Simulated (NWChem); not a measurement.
**Atomisation of pyridine (C5H5N)**

```xyz
11

C      0.0000     0.0000     1.3827
C     -1.1971     0.0000     0.6707
C     -1.1387     0.0000    -0.7235
N      0.0000     0.0000    -1.4116
C      1.1387     0.0000    -0.7235
C      1.1971     0.0000     0.6707
H      0.0000     0.0000     2.4759
H     -2.1618     0.0000     1.1831
H     -2.0641     0.0000    -1.3120
H      2.0641     0.0000    -1.3120
H      2.1618     0.0000     1.1831
```
Charge 0, spin multiplicity 1.

The numbers come from NWChem runs, not from measurements. Structure: optimised with PBE0/def2-SVP, a minimum by its harmonic frequencies.

Basis set: def2-SVP. The atomisation energy is electronic alone: no zero-point, thermal, spin-orbit or counterpoise terms. No value is extrapolated to the basis-set limit. Free atoms are single determinants with multiplicities C 3, N 4, H 2. Correlated methods freeze the same cores in atoms and molecule, 6 orbitals in all.

B3LYP has NWChem's definition, with VWN1-RPA local correlation. The stability of the SCF solutions was not checked. Open-shell Hartree-Fock references start from PBE0 orbitals.

```
method                        atomisation energy (kcal/mol)
----------------------------  -----------------------------
HF                                                      ___
LDA (SVWN5)                                             ___
PBE0                                                 1272.0
B3LYP                                                1249.3
BLYP                                                 1250.0
PBE                                                  1301.5
MP2                                                     ___
LC-wPBE (omega 0.3 per bohr)                         1276.9
CAM-B3LYP                                            1255.2
```

Question: What belongs in the gaps?

Answer: 
- HF, atomisation energy (kcal/mol): 911.0
- LDA (SVWN5), atomisation energy (kcal/mol): 1457.9
- MP2, atomisation energy (kcal/mol): 1215.6
